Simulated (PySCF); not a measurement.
C₂H₆S, charge -1, doublet, at the geometry of the source list (a state made from the parent by changing its charge; the spin is typed, not shown lowest) (in this run its highest filled SCF level lies above zero, so its values depend strongly on the basis, on diffuse functions most of all); MP2/6-31G run with PySCF.

Starting point, a job that works:

Here is a job for PySCF.
```python
from pyscf import gto, scf, mp

mol = gto.M(
    atom='''
C    -0.796400    0.530100    0.058400
C     0.097000   -0.677100   -0.148800
S     1.717100   -0.490700    0.676100
H    -1.760700    0.360400   -0.415800
H    -0.347600    1.420800   -0.377000
H    -0.954600    0.706700    1.119700
H    -0.337100   -1.569400    0.301600
H     0.279900   -0.866700   -1.206700
H     2.102400    0.586000   -0.007400
''',
    basis='6-31g',
    charge=-1,
    spin=1,
    verbose=4,
)

mf = scf.UHF(mol)
mf.kernel()

pt = mp.MP2(mf)
pt.kernel()
print('E(MP2) = %.10f' % pt.e_tot)
```

It converges to -476.75859 Eh.

Edit:
```diff
     atom='''
-C    -0.796400    0.530100    0.058400
-C     0.097000   -0.677100   -0.148800
-S     1.717100   -0.490700    0.676100
-H    -1.760700    0.360400   -0.415800
-H    -0.347600    1.420800   -0.377000
-H    -0.954600    0.706700    1.119700
-H    -0.337100   -1.569400    0.301600
-H     0.279900   -0.866700   -1.206700
-H     2.102400    0.586000   -0.007400
+C    -0.79640000    0.53010000    0.05840000
+C     0.09700000   -0.67710000   -0.14880000
+S     1.71710000   -0.49070000    0.67610000
+H    -1.76070000    0.36040000   -0.41580000
+H    -0.34760000    1.42080000   -0.37700000
+H    -0.95460000    0.70670000    1.11970000
+Hh    -0.33710000   -1.56940000    0.30160000
+H     0.27990000   -0.86670000   -1.20670000
+H     2.10240000    0.58600000   -0.00740000
 ''',
```

Question: What does the program do after this edit?

Answer: The element symbol of atom 7 was typed as Hh. The program stops before any SCF cycle: `RuntimeError: Unsupported atom symbol HH`.

Edit:
```diff
     basis='6-31g',
-    charge=-1,
+    charge=0,
     spin=1,
```

Question: What happens when this is run?

Answer: The charge was typed as 0. The program stops before any SCF cycle: `RuntimeError: Electron number 34 and spin 1 are not consistent`.

Edit:
```diff
     atom='''
-C    -0.796400    0.530100    0.058400
-C     0.097000   -0.677100   -0.148800
-S     1.717100   -0.490700    0.676100
-H    -1.760700    0.360400   -0.415800
-H    -0.347600    1.420800   -0.377000
-H    -0.954600    0.706700    1.119700
-H    -0.337100   -1.569400    0.301600
-H     0.279900   -0.866700   -1.206700
-H     2.102400    0.586000   -0.007400
+C    -1.50497789    1.00174382    0.11036001
+C     0.18330343   -1.27953356   -0.28119125
+S     3.24484873   -0.92728861    1.27764383
+H    -3.32724079    0.68105730   -0.78574812
+H    -0.65686880    2.68492288   -0.71242675
+H    -1.80393256    1.33546945    2.11592634
+H    -0.63702668   -2.96573618    0.56994140
+H     0.52893434   -1.63782563   -2.28033251
+H     3.97296020    1.10737951   -0.01398397
 ''',
```

Question: What happens when this is run?

Answer: Coordinates in bohr were typed where the program reads ångström. The run doesn't converge: `SCF not converged.`.

Edit:
```diff
 mf = scf.UHF(mol)
+mf.max_cycle = 2
 mf.kernel()
```

Question: Predict the outcome of the edited job.

Answer: The correlated step ran on an unconverged SCF. The run doesn't converge: `SCF not converged.`.

Edit:
```diff
     atom='''
-C    -0.796400    0.530100    0.058400
-C     0.097000   -0.677100   -0.148800
-S     1.717100   -0.490700    0.676100
-H    -1.760700    0.360400   -0.415800
-H    -0.347600    1.420800   -0.377000
-H    -0.954600    0.706700    1.119700
-H    -0.337100   -1.569400    0.301600
-H     0.279900   -0.866700   -1.206700
-H     2.102400    0.586000   -0.007400
+C    -0.79640000    0.53010000    0.05840000
+C     0.09700000   -0.67710000   -0.14880000
+S     1.71710000   -0.49070000    0.67610000
+H    -1.76070000    0.36040000   -0.41580000
+H    -0.34760000    1.42080000   -0.37700000
+H    -0.95460000    0.70670000    1.11970000
+H    -0.33710000   -1.56940000    0.30160000
+H     0.27990000   -0.86670000   -1.20670000
+H     1.89048500   -0.00618500    0.36852500
 ''',
```

Question: What does the program do after this edit?

Answer: Atom 9 was placed far too close to atom 3. The run ends without an error, but with the wrong result: -475.32862 Eh against -476.75859 Eh for the correct input (897.3 kcal/mol). Signs: nuclear repulsion 115.82 Eh in place of 107.67 Eh; MP2 correlation energy -0.2421 Eh in place of -0.2542 Eh.
